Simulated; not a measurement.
We consider rock-salt YN, described by LDA (plane waves, PAW).

Run with plane-wave cutoff 520 eV, 24×24×24 k mesh, Fermi–Dirac smearing 0.01 eV, scalar-relativistic PAW data made under PBE.

Cell (relaxed at this level):

```
YN
1.0
    0.00000     2.41002     2.41002
    2.41002     0.00000     2.41002
    2.41002     2.41002     0.00000
Y N
1 1
Direct
  0.00000   0.00000   0.00000
  0.50000   0.50000   0.50000
```

### Question
What does this level give for the elastic constant C11, elastic constant C12, Voigt–Reuss–Hill bulk modulus, polycrystal shear modulus (Hill average) and elastic constant C44?

### Answer

- elastic constant C11: 375 GPa
- elastic constant C12: 85.7 GPa
- Voigt–Reuss–Hill bulk modulus: 182 GPa
- polycrystal shear modulus (Hill average): 135 GPa
- elastic constant C44: 129 GPa

Note: the solid has no gap at this level, which affects its response.

Elastic constants are with the ions relaxed.

Computed values are for the static lattice.

Computing time: very roughly 4 core-minutes.
